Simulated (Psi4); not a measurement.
# CF4 (tetrafluoromethane) at MP2/aug-cc-pVDZ, part 2 of 2

Psi4 1.11. Earlier steps stand in the parts before.

**3. The distorted shape, same level**

Contents of run.py:

```python
import psi4

psi4.set_memory(1600000000)
psi4.set_num_threads(1)
psi4.set_output_file('run.log', False)

molecule = psi4.geometry("""
0 1
F     -1.33774657     0.48505868     2.41291570
C      0.28760687     0.40946964     0.52734697
F      2.45606760    -0.51007110     1.33690564
F     -0.87683292    -1.48532473    -1.82585338
F      0.64022976     2.71058914    -0.35780074
units bohr
symmetry c1
""")

options = {'basis': 'aug-cc-pVDZ', 'puream': True, 'e_convergence': 1e-09, 'd_convergence': 1e-08, 'scf_type': 'pk', 'num_frozen_docc': 5, 'mp2_type': 'conv'}
psi4.set_options(options)

e_tot = psi4.energy("mp2")
print('E =', round(e_tot, 9))
```

Run with:

```bash
$ python run.py
```

run.log:

```text
h
    h
    h

    -----------------------------------------------------------------------

    Memory:     1.5 GiB
    Threads:    1
                ecpint, einsums, f̶o̶r̶t̶e̶, gauxc, gcp, g̶d̶m̶a̶, geometric, g̶p̶u̶_̶d̶f̶c̶c̶,
                i̶n̶t̶e̶g̶r̶a̶t̶o̶r̶x̶x̶, i̶p̶i̶, libefp, m̶d̶i̶, m̶p̶2̶d̶, m̶r̶c̶c̶, ooo,
                o̶p̶e̶n̶f̶e̶r̶m̶i̶o̶n̶p̶s̶i̶4̶, pcmsolver, p̶s̶i̶4̶f̶o̶c̶k̶c̶i̶, p̶s̶i̶x̶a̶s̶,
                p̶y̶e̶i̶n̶s̶u̶m̶s̶, r̶e̶s̶p̶, s̶i̶m̶i̶n̶t̶, s̶n̶s̶m̶p̶2̶,
                v̶2̶r̶d̶m̶_̶c̶a̶s̶s̶c̶f̶

   => Loading Basis Set <=

    Name: AUG-CC-PVDZ
    Role: ORBITAL
    Keyword: BASIS

         ---------------------------------------------------------
                                   SCF
                              RHF Reference
                        1 Threads,   1525 MiB Core
         ---------------------------------------------------------

  ==> Geometry <==

    Molecular point group: c1
    Full point group: C1

    Geometry (in Bohr), charge = 0, multiplicity = 1:

       Center              X                  Y                   Z               Mass
    ------------   -----------------  -----------------  -----------------  -----------------
         F           -1.567337257340     0.170075511928     2.002853664600    18.998403162730
         C            0.058016182660     0.094486471928     0.117284934600    12.000000000000
         F            2.226476912660    -0.825054268072     0.926843604600    18.998403162730
         F           -1.106423607340    -1.800307898072    -2.235915415400    18.998403162730
         F            0.410639072660     2.395605971928    -0.767862775400    18.998403162730

  Running in c1 symmetry.

  Rotational constants: A =      0.19156  B =      0.15307  C =      0.15306 [cm^-1]
  Rotational constants: A =   5742.69734  B =   4588.91309  C =   4588.76186 [MHz]
  Nuclear repulsion =  193.204252162898598

  Charge       = 0
  Multiplicity = 1
  Electrons    = 42
  Nalpha       = 21
  Nbeta        = 21

  ==> Algorithm <==

  SCF Algorithm Type is PK.
  DIIS enabled.
  MOM disabled.
  Fractional occupation disabled.
  Guess Type is SAD.
  Energy threshold   = 1.00e-09
  Density threshold  = 1.00e-08
  Integral threshold = 1.00e-12

  ==> Primary Basis <==

  Basis Set: AUG-CC-PVDZ
    Blend: AUG-CC-PVDZ
    Number of shells: 45
    Number of basis functions: 115
    Number of Cartesian functions: 125
    Spherical Harmonics?: true
    Max angular momentum: 2

  ==> Integral Setup <==

  Using in-core PK algorithm.
   Calculation information:
      Number of atoms:                   5
      Number of AO shells:              45
      Number of primitives:            125
      Number of atomic orbitals:       125
      Number of basis functions:       115

      Integral cutoff                 1.00e-12
      Number of threads:                 1

  Performing in-core PK
  Using 44495570 doubles for integral storage.
  We computed 532543 shell quartets total.
  Whereas there are 536130 unique shell quartets.

  ==> DiskJK: Disk-Based J/K Matrices <==

    J tasked:                  Yes
    K tasked:                  Yes
    wK tasked:                  No
    Memory [MiB]:             1144
    Schwarz Cutoff:          1E-12

  Minimum eigenvalue in the overlap matrix is 1.8717932008E-03.
  Reciprocal condition number of the overlap matrix is 2.6772891985E-04.
    Using symmetric orthogonalization.

  ==> Pre-Iterations <==

  SCF Guess: Superposition of Atomic Densities via on-the-fly atomic UHF (no occupation information).

   -------------------------
    Irrep   Nso     Nmo
   -------------------------
     A        115     115
   -------------------------
    Total     115     115
   -------------------------

  ==> Iterations <==

                        Total Energy        Delta E     RMS |[F,P]|

   @RHF iter SAD:  -434.65615510828303   -4.34656e+02   0.00000e+00
   @RHF iter   1:  -435.42699386334425   -7.70839e-01   5.83540e-03 ADIIS/DIIS
   @RHF iter   2:  -435.52367672618266   -9.66829e-02   4.61146e-03 ADIIS/DIIS
   @RHF iter   3:  -435.61336870463589   -8.96920e-02   4.36036e-04 ADIIS/DIIS
   @RHF iter   4:  -435.61508809165605   -1.71939e-03   2.32391e-04 ADIIS/DIIS
   @RHF iter   5:  -435.61548611055946   -3.98019e-04   5.29051e-05 DIIS
   @RHF iter   6:  -435.61552311941108   -3.70089e-05   1.86235e-05 DIIS
   @RHF iter   7:  -435.61552735264689   -4.23324e-06   5.05188e-06 DIIS
   @RHF iter   8:  -435.61552783978038   -4.87133e-07   1.43190e-06 DIIS
   @RHF iter   9:  -435.61552787327321   -3.34928e-08   2.02655e-07 DIIS
   @RHF iter  10:  -435.61552787383869   -5.65478e-10   4.40864e-08 DIIS
   @RHF iter  11:  -435.61552787386694   -2.82512e-11   1.13259e-08 DIIS
   @RHF iter  12:  -435.61552787386802   -1.08002e-12   2.58481e-09 DIIS
  Energy and wave function converged.

  ==> Post-Iterations <==

    Orbital Energies [Eh]
    ---------------------

    Doubly Occupied:

       1A    -26.426458     2A    -26.426449     3A    -26.426416
       4A    -26.331776     5A    -11.665477     6A     -1.815559
       7A     -1.714953     8A     -1.714932     9A     -1.556567
      10A     -1.030074    11A     -0.901118    12A     -0.901109
      13A     -0.865672    14A     -0.771585    15A     -0.771575
      16A     -0.731933    17A     -0.731922    18A     -0.715022
      19A     -0.643103    20A     -0.643103    21A     -0.628041

    Virtual:

      22A      0.067146    23A      0.088864    24A      0.088864
      25A      0.093214    26A      0.130675    27A      0.229710
      28A      0.229715    29A      0.244526    30A      0.244529
      31A      0.253589    32A      0.314720    33A      0.326609
      34A      0.326619    35A      0.336592    36A      0.338960
      37A      0.341293    38A      0.341294    39A      0.380229
      40A      0.383178    41A      0.383198    42A      0.464929
      43A      0.482398    44A      0.486215    45A      0.486221
      46A      0.620886    47A      0.641561    48A      0.641575
      49A      0.707991    50A      0.708001    51A      0.909340
      52A      0.909344    53A      0.963336    54A      1.143744
      55A      1.221517    56A      1.221533    57A      1.360288
      58A      1.360301    59A      1.396549    60A      1.416279
      61A      1.454628    62A      1.454658    63A      1.487246
      64A      1.487264    65A      1.532031    66A      1.536974
      67A      1.536986    68A      1.545356    69A      1.594462
      70A      1.594463    71A      1.668237    72A      1.668251
      73A      1.668744    74A      1.744622    75A      1.811057
      76A      1.826774    77A      1.826782    78A      1.854054
      79A      1.854077    80A      1.917510    81A      1.917545
      82A      2.049164    83A      2.148240    84A      2.299063
      85A      2.299089    86A      2.308161    87A      2.538943
      88A      2.543316    89A      2.543336    90A      2.660548
      91A      2.660555    92A      3.269150    93A      3.438402
      94A      3.438420    95A      3.636784    96A      4.836382
      97A      4.836394    98A      4.839123    99A      4.846386
     100A      4.846398   101A      4.859954   102A      4.894021
     103A      4.894031   104A      4.920218   105A      4.920224
     106A      4.921570   107A      4.981463   108A      5.013247
     109A      5.013256   110A      5.111519   111A      5.111525
     112A      5.112352   113A      5.144446   114A      5.215799
     115A      5.215804

    Final Occupation by Irrep:
              A
    DOCC [    21 ]
    NA   [    21 ]
    NB   [    21 ]

  @RHF Final Energy:  -435.61552787386802

   => Energetics <=

    Nuclear Repulsion Energy =            193.2042521628985980
    One-Electron Energy =                -990.8138763526197863
    Two-Electron Energy =                 361.9940963158531986
    Total Energy =                       -435.6155278738680181

Computation Completed

Properties will be evaluated at   0.000000,   0.000000,   0.000000 [a0]

Properties computed using the SCF density matrix

 Multipole Moments:

 ------------------------------------------------------------------------------------
     Multipole            Electronic (a.u.)      Nuclear  (a.u.)        Total (a.u.)
 ------------------------------------------------------------------------------------

 L = 1.  Multiply by 2.5417464519 to convert [e a0] to [Debye]
 Dipole X            :          0.2337034            0.0182932            0.2519965
 Dipole Y            :          0.3804275            0.0297927            0.4102202
 Dipole Z            :          0.4723935            0.0369813            0.5093748
 Magnitude           :                                                    0.7008891

 ------------------------------------------------------------------------------------

	total time  =          9 seconds =       0.15 minutes
 MINTS: Wrapper to libmints.

   Calculation information:
      Number of threads:                 1
      Number of atoms:                   5
      Number of AO shells:              45
      Number of SO shells:              45
      Number of primitives:            125
      Number of atomic orbitals:       125
      Number of basis functions:       115

      Number of irreps:                  1
      Integral cutoff                 1.00e-12
      Number of functions per irrep: [ 115 ]

 OEINTS: Overlap, kinetic, potential, dipole, and quadrupole integrals
         stored in file 35.

      Computing two-electron integrals...done
      Computed 21977904 non-zero two-electron integrals.
        Stored in file 33.

  Module OCC Options:
  ----------------------------------------------------------------------------
  ACTIVE                        => (empty)
  BASIS_RELATIVISTIC            => (empty)
  BENCH                         => (empty)
  CACHELEVEL                    => (empty)
  CCL_ENERGY                    => (empty)
  CC_MAXITER                    => (empty)
  CC_TYPE                       => (empty)
  CEPA_OS_SCALE                 => (empty)
  CEPA_SOS_SCALE                => (empty)
  CEPA_SS_SCALE                 => (empty)
  CEPA_TYPE                     => (empty)
  CI_TYPE                       => (empty)
  CUBEPROP_BASIS_FUNCTIONS      => (empty)
  CUBEPROP_FILEPATH             => (empty)
  CUBEPROP_ISOCONTOUR_THRESHOLD => (empty)
  CUBEPROP_ORBITALS             => (empty)
  CUBEPROP_TASKS                => (empty)
  CUBIC_BASIS_TOLERANCE         => (empty)
  CUBIC_BLOCK_MAX_POINTS        => (empty)
  CUBIC_GRID_OVERAGE            => (empty)
  CUBIC_GRID_SPACING            => (empty)
  CUTOFF                        => (empty)
  DDX                           => (empty)
  DEBUG                         => (empty)
  DERTYPE                       => (empty)
  DF_BASIS_CC                   => (empty)
  DIE_IF_NOT_CONVERGED          => (empty)
  DIIS_MAX_VECS                 => (empty)
  DIIS_MIN_VECS                 => (empty)
  DKH_ORDER                     => (empty)
  DOCC                          => (empty)
  DO_DIIS                       => (empty)
  DO_LEVEL_SHIFT                => (empty)
  DO_SCS                        => (empty)
  DO_SOS                        => (empty)
  E3_SCALE                      => (empty)
  EA_POLES                      => (empty)
  EKT_EA                        => (empty)
  EKT_IP                        => (empty)
  EP_EA_POLES                   => (empty)
  EP_IP_POLES                   => (empty)
  EP_MAXITER                    => (empty)
  EXTERNAL_POTENTIAL_SYMMETRY   => (empty)
  E_CONVERGENCE                 => 1e-09           !
  FREEZE_CORE                   => (empty)
  FREEZE_CORE_POLICY            => (empty)
  FROZEN_DOCC                   => (empty)
  FROZEN_UOCC                   => (empty)
  INTEGRAL_PACKAGE              => (empty)
  IP_POLES                      => (empty)
  LEVEL_SHIFT                   => (empty)
  LITERAL_CFOUR                 => (empty)
  LS_THC_BASIS_TOLERANCE        => (empty)
  LS_THC_DF                     => (empty)
  LS_THC_PRUNING_SCHEME         => (empty)
  LS_THC_RADIAL_POINTS          => (empty)
  LS_THC_SPHERICAL_POINTS       => (empty)
  LS_THC_S_EPSILON              => (empty)
  LS_THC_WEIGHTS_TOLERANCE      => (empty)
  MAT_NUM_COLUMN_PRINT          => (empty)
  MAX_MOGRAD_CONVERGENCE        => (empty)
  MAX_RADIAL_MOMENT             => (empty)
  MBIS_D_CONVERGENCE            => (empty)
  MBIS_MAXITER                  => (empty)
  MBIS_PRUNING_SCHEME           => (empty)
  MBIS_RADIAL_POINTS            => (empty)
  MBIS_SPHERICAL_POINTS         => (empty)
  MOGRAD_DAMPING                => (empty)
  MOLDEN_WITH_VIRTUAL           => (empty)
  MO_MAXITER                    => (empty)
  MO_READ                       => (empty)
  MO_STEP_MAX                   => (empty)
  MO_WRITE                      => (empty)
  MP2_OS_SCALE                  => (empty)
  MP2_SOS_SCALE                 => (empty)
  MP2_SOS_SCALE2                => (empty)
  MP2_SS_SCALE                  => (empty)
  MP2_TYPE                      => CONV            !
  MP_TYPE                       => (empty)
  NAT_ORBS                      => (empty)
  NUM_FROZEN_DOCC               => 5               !
  NUM_FROZEN_UOCC               => (empty)
  NUM_GPUS                      => (empty)
  OCC_ORBS_PRINT                => (empty)
  OEPROP                        => (empty)
  OPT_METHOD                    => (empty)
  ORBITAL_OPTIMIZER_PACKAGE     => (empty)
  ORB_OPT                       => FALSE           !
  ORB_RESP_SOLVER               => (empty)
  ORTH_TYPE                     => (empty)
  OS_SCALE                      => (empty)
  PARENT_SYMMETRY               => (empty)
  PCG_BETA_TYPE                 => (empty)
  PCG_CONVERGENCE               => (empty)
  PCG_MAXITER                   => (empty)
  PCM                           => (empty)
  PE                            => (empty)
  PRINT                         => (empty)
  PRINT_NOONS                   => (empty)
  PROPERTIES                    => (empty)
  PROPERTIES_ORIGIN             => (empty)
  PUREAM                        => TRUE            !
  QC_MODULE                     => (empty)
  RAS1                          => (empty)
  RAS2                          => (empty)
  RAS3                          => (empty)
  RAS4                          => (empty)
  RELATIVISTIC                  => (empty)
  RELAXED                       => (empty)
  REMP_A                        => (empty)
  RESTRICTED_DOCC               => (empty)
  RESTRICTED_UOCC               => (empty)
  RMS_MOGRAD_CONVERGENCE        => (empty)
  R_CONVERGENCE                 => (empty)
  SCF_TYPE                      => PK              !
  SCREENING                     => (empty)
  SCS_TYPE                      => (empty)
  SOCC                          => (empty)
  SOS_TYPE                      => (empty)
  SPIN_SCALE_TYPE               => NONE            !
  SS_SCALE                      => (empty)
  SYMMETRIZE                    => (empty)
  TPDM_ABCD_TYPE                => (empty)
  WFN                           => (empty)
  WFN_TYPE                      => OMP2            !
  WRITER_FILE_LABEL             => (empty)
  ZORA_BASIS_TOLERANCE          => (empty)
  ZORA_NR_DEBUG                 => (empty)
  ZORA_PRUNING_SCHEME           => (empty)
  ZORA_RADIAL_POINTS            => (empty)
  ZORA_SPHERICAL_POINTS         => (empty)

 ==============================================================================
 ==============================================================================
 ==============================================================================

                             MP2

 ==============================================================================
 ==============================================================================
 ==============================================================================

	MO spaces per irreps...

	IRREP   FC    OCC   VIR  FV
	==============================
	   A     5    16    94    0
	==============================

	Memory is   1600 MB
	Cost of iabc is    128 MB
	Cost of abcd is    592 MB
	Switching to the incore algorithm for iabc..
	Switching to the incore algorithm for abcd..

	Computing MP2 energy using SCF MOs (Canonical MP2)...
	==============================================================================
	Nuclear Repulsion Energy (a.u.)    :   193.20425216289860
	SCF Energy (a.u.)                  :  -435.61552787386802
	REF Energy (a.u.)                  :  -435.61552787386802
	Alpha-Alpha Contribution (a.u.)    :    -0.13398992969960
	Alpha-Beta Contribution (a.u.)     :    -0.69768762147268
	Beta-Beta Contribution (a.u.)      :    -0.13398992969960
	Scaled_SS Correlation Energy (a.u.):    -0.08932661979973
	Scaled_OS Correlation Energy (a.u.):    -0.83722514576722
	SCS-MP2 Total Energy (a.u.)        :  -436.54207963943497
	SOS-MP2 Total Energy (a.u.)        :  -436.45275301963522
	SCSN-MP2 Total Energy (a.u.)       :  -436.08717242641058
	SCS-MP2-VDW Total Energy (a.u.)    :  -436.64255795905268
	SOS-PI-MP2 Total Energy (a.u.)     :  -436.59229054392978
	MP2 Correlation Energy (a.u.)      :    -0.96566748087188
	MP2 Total Energy (a.u.)            :  -436.58119535473992
	==============================================================================

	total time  =          6 seconds =       0.10 minutes
```

Standard output:

```text
E = -436.581195355
```

Run time: 23 s. Hardware: 1 thread of Intel Xeon Platinum 8259CL at 2.50GHz (Skylake/Cascade Lake), shared host; peak memory 0.92 GiB.

**4. Summary of results**

What follows sums up all 2 parts.

At MP2/aug-cc-pVDZ, 5 core orbitals frozen:

| quantity | value |
| --- | --- |
| first shape: total energy | -436.63229 Eh |
| first shape: HOMO energy (Hartree–Fock orbitals) | -18.65 eV |
| first shape: LUMO energy (Hartree–Fock orbitals) | 2.16 eV |
| first shape: HOMO–LUMO gap (Hartree–Fock orbitals) | 20.81 eV |
| first shape: correlation energy (5 core orbitals frozen) | -937.6 mEh |
| distorted shape: total energy | -436.58120 Eh |
| distorted shape: HOMO energy (Hartree–Fock orbitals) | -17.09 eV |
| distorted shape: LUMO energy (Hartree–Fock orbitals) | 1.83 eV |
| distorted shape: HOMO–LUMO gap (Hartree–Fock orbitals) | 18.92 eV |
| distorted shape: correlation energy (5 core orbitals frozen) | -965.7 mEh |
| energy change with the C2–F4 bond stretched from 1.318 to 1.713 Å | 1.390 eV |

What this shows: With the C2–F4 bond stretched from 1.318 to 1.713 Å the energy rises by 1.39 eV (32 kcal/mol). The first shape isn't relaxed at this level, so the change isn't measured from a minimum.
